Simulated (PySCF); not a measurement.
Consider `C=NC1=CCC1` (C5H7N). Atom numbers as in the mapped SMILES `[CH2:1]=[N:2][C:3]1=[CH:4][CH2:5][CH2:6]1`.

Energies: ωB97X-D3(BJ)/ma-def2-SVP (PySCF, density fitting, integration grid level 2) on PBE0-D3(BJ)/def2-SVP structures. Thermal corrections: GFN2-xTB frequencies, unscaled, ideal gas at 298.15 K and 1 bar, quasi-RRHO entropy. These were taken at the GFN2-xTB minima.

Q: Rank these of its positions by gas-phase deprotonation enthalpy, most acidic first.
A. C5 (allylic carbon)
B. C1 (imine carbon)

A: A (1609 kJ/mol), B (1650 kJ/mol).

Not ranked, since the method can't order them against a listed neighbour: C4 (1660 kJ/mol), C6 (1668 kJ/mol).

Q: For C5 (allylic carbon), what are ΔE (electronic) and ΔG(298 K) of the loss of the proton?

A: ΔE = 1643 and ΔG = 1577 kJ/mol, beside ΔH = 1609 kJ/mol. The product is `C=NC1=C[CH-]C1`.

Q: Of those listed, which site of deprotonation is favoured in diethyl ether (IEF-PCM), and by how much?

A: C5 (allylic carbon), by 26 kJ/mol over C1 (imine carbon); the gas phase favours the same one.

Known limits: structures of the anions come from def2-SVP, which lacks diffuse functions; ma-def2-SVP is a small basis, whose errors can reach tens of kJ/mol; the order of C1 and C4, of C4 and C6 is undecided: the gaps lie inside the method's error (some 20 kJ/mol, one structure a species); one E/Z form of each vinyl-type anion was tried, and another may lie lower.

The PySCF run behind this (13 atoms in its input) took 3.9 min of wall time on one thread of Arm Neoverse N1, with a peak memory of 0.66 GiB. The host was shared, so the time is rough.
